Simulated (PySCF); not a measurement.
# SiHCl2 (SMILES Cl[SiH]Cl): UMP2/STO-3G

What is the vertical ionisation energy of SiHCl2 at UMP2/STO-3G? The job is set up through a Python script.

Program for the calculation: PySCF 2.14.0.

4 further runs of the same task are left out: 4 set aside as unsound or not needed.

### Step 1. The structure to begin with

SiHCl2: 4 atoms, total charge 0, spin state doublet. As SMILES, `Cl[SiH]Cl`. The coordinates come from a PBE0-D4/def2-TZVP relaxation.

Bond lengths: Cl1–Si2 2.047 Å, Si2–Cl3 2.047 Å, Si2–H4 1.488 Å. Angles: Cl1–Si2–Cl3 110.2°, Cl1–Si2–H4 108.0°, Cl3–Si2–H4 108.0°.

### Step 2. The energy at UMP2/STO-3G

The input, run.py:

```python
from pyscf import gto, scf, mp

mol = gto.Mole()
mol.atom = 'Cl -1.646600 0.177800 0.889400; Si 0.187600 -0.414200 0.200000; Cl 0.250900 -0.281300 -1.841700; H 1.208200 0.517700 0.752400'
mol.max_memory = 1860
mol.spin = 1
mol.basis = 'sto-3g'
mol.verbose = 3
mol.build()

mf = scf.UHF(mol)
mf.conv_tol = 1e-10
mf.kernel()
if not mf.converged:
    mf = mf.newton().run(mf.mo_coeff, mf.mo_occ)

pt = mp.MP2(mf, frozen=15).run()
energy = pt.e_tot
print('E(%s) = %.9f' % ('MP2', energy))
```

The run is started by

```
$ OMP_NUM_THREADS=1 python run.py
```

What it wrote:

```text
converged SCF energy = -1195.40515167978  <S^2> = 0.75186906  2S+1 = 2.0018682
E(UMP2) = -1195.44034374181  E_corr = -0.0351920620336993
E(SCS-UMP2) = -1195.444035636  E_corr = -0.0388839562244179
E(MP2) = -1195.440343742
```

Wall time 0.76 s (1 thread of Arm Neoverse V1, shared host); peak memory 0.12 GiB.

### Step 3. The singlet cation

The input, input.py:

```python
from pyscf import gto, mp

mol = gto.Mole()
mol.atom = '''
Cl      -1.646600       0.177800       0.889400
Si       0.187600      -0.414200       0.200000
Cl       0.250900      -0.281300      -1.841700
H        1.208200       0.517700       0.752400
'''
mol.charge = 1
mol.max_memory = 1860
mol.basis = 'sto-3g'
mol.verbose = 3
mol.build()

myscf = mol.RHF()
myscf.conv_tol = 1e-10
myscf.kernel()
if not myscf.converged:
    myscf = myscf.newton().run(myscf.mo_coeff, myscf.mo_occ)

pt = mp.MP2(myscf, frozen=15).run()
e_tot = pt.e_tot
print('E(%s) = %.9f' % ('MP2', e_tot))
```

The run is started by

```
$ OMP_NUM_THREADS=1 python input.py
```

What it wrote:

```text
converged SCF energy = -1195.12242536153
E(RMP2) = -1195.18442893671  E_corr = -0.0620035751790493
E(SCS-RMP2) = -1195.18824995377  E_corr = -0.0658245922345759
E(MP2) = -1195.184428937
```

Wall time 0.74 s (1 thread of Arm Neoverse V1, shared host); peak memory 0.12 GiB.

### Step 4. Results

Level: UMP2/STO-3G, 15 core orbitals frozen.

| quantity | value |
| --- | --- |
| doublet SiHCl2: total energy | -1195.44034 Eh |
| doublet SiHCl2: dipole moment (Hartree–Fock density) | 3.21 D |
| doublet SiHCl2: HOMO energy (Hartree–Fock orbitals) (highest over α and β) | -8.19 eV |
| doublet SiHCl2: LUMO energy (Hartree–Fock orbitals) (lowest over α and β) | 3.44 eV |
| doublet SiHCl2: correlation energy (15 core orbitals frozen) | -35.2 mEh |
| doublet SiHCl2: ⟨S²⟩ of the reference determinant | 0.752 |
| singlet cation: total energy | -1195.18443 Eh |
| singlet cation: HOMO energy (Hartree–Fock orbitals) | -17.88 eV |
| singlet cation: LUMO energy (Hartree–Fock orbitals) | -6.91 eV |
| singlet cation: HOMO–LUMO gap (Hartree–Fock orbitals) | 10.97 eV |
| singlet cation: correlation energy (15 core orbitals frozen) | -62.0 mEh |
| vertical ionisation energy (to the singlet cation) | 6.964 eV |

Removing an electron at fixed nuclei costs 6.96 eV (161 kcal/mol). Only the singlet of the ionised species was computed; a triplet could lie lower. In a minimal basis such a difference can be off by several eV, whatever the method. Mulliken charges (singlet cation) of the mean-field density run from -0.09 on Cl1 to +1.12 on Si2; they depend strongly on the basis.
